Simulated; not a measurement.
The input, for the program:

```yaml
crystal:
  periodic: [false, false, false]
  atoms:
    - {symbol: B, position_ang: [0.100122, -1.344130, 0.896812]}
    - {symbol: P, position_ang: [-0.064752, 0.385832, 1.435445]}
    - {symbol: Ga, position_ang: [0.011868, 0.033786, -0.744278]}
    - {symbol: H, position_ang: [0.094977, 0.223299, -2.245456]}
basis:
  gaussian: {orbitals: cc-pVDZ}
magnetization: {spin_polarized: false, initial_magnetization: 2}
hamiltonian: {xc: pbe0}
correlation: {active_space: {window: {electrons: 4, orbitals: 4}}}
accuracy: high
scf: {lower_state_search: light}
```

```sh
$ dft run in.yaml --threads 1 --pin off --events-out ev --progress --plain --max-ram 2393MiB
```

**Question.** One thing in this input was set wrong on purpose, beside settings that are merely unusual. What is the gravest fault, and what does the program do?

**Answer.** Active space on a functional. How the run ends: refused.
```
Error: invalid value for `correlation.active_space`: it starts from restricted Hartree–Fock orbitals; set hamiltonian.xc: hf without magnetization.spin_polarized
```

The run behind this (4 atoms in its input) lasted 0.03 s of wall time on one thread of Arm Neoverse V1. The host was shared, so the time is rough. The program was a development build.
